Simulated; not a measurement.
The structure below was handed to an optimiser as a first guess. Acetylene (intended: bonds C1–C2, C1–H3, C2–H4), every atom displaced at random, sigma 0.10 A.

```xyz
4

C     -0.4472     0.0770    -0.2191
C      0.4141    -0.1919     0.2810
H     -1.4314     0.3649    -0.5472
H      1.4645    -0.2500     0.4854
```
Charge 0, spin multiplicity 3 (an excited triplet; the ground state of acetylene is a linear singlet).

Method: frozen-core CCSD(T)/def2-TZVP, unrestricted.

Convergence was not reached. Cause: geometry relaxation stalled after 57 steps at max|allowed force component| = 8.11e0 eV/Å: a line search along the steepest descent rejected every trial down to a displacement of 1.8e-5 Å, where the energy changed by +9.37e-6 eV against the -7.08e-4 eV the forces predict. The energy disagrees with the forces at that scale, which further steps cannot mend; the geometry had long since stopped changing, at a trans-bent structure.

It made 57 energy evaluations.
